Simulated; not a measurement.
Program: an electronic-structure code.

The input (input.yaml):

```yaml
crystal:
  periodic: [false, false, false]
  atoms:
    - { symbol: Al, position_ang: [-0.033108, -0.036943, -0.025081] }
    - { symbol: H, position_ang: [0.003149, -0.381266, 1.52146] }
    - { symbol: Cl, position_ang: [1.749754, 0.396757, -1.08852] }
    - { symbol: "N", position_ang: [-1.560356, 0.000115, -0.929011] }
    - { symbol: H, position_ang: [-2.477509, -0.19241, -0.51948] }
    - { symbol: H, position_ang: [-1.65683, 0.213747, -1.924367] }
basis:
  gaussian: { orbitals: def2-SVP }
hamiltonian:
  xc: pbe
  dispersion: d4
md:
  timestep: 3.0
  n_steps: 25
  ensemble: nve
  temperature: 700.0
  initial_velocities: maxwell_boltzmann
  seed: 419339
  temperature_schedule: [{ n_steps: 10, end_temperature: 100.0 }]
```

Run as:

```bash
$ dft run input.yaml --threads 1 --pin off --max-ram 2048MiB --backend cpu --events-out ev --progress --plain --runs-dir out
```

Question: What does the program answer?

Answer: The program refused the input.

```
Error: invalid value for `md.temperature_schedule`: only applies to ensemble: nvt_langevin, nvt_nose_hoover or npt_langevin, whose set-point it moves — drop it or switch ensemble
```

Time and hardware: the PBE-D4/def2-SVP dynamics run behind this (6 atoms in its input) lasted 0.02 s of wall time on one thread of Arm Neoverse V1. The host was shared with other jobs. The program was a development build.
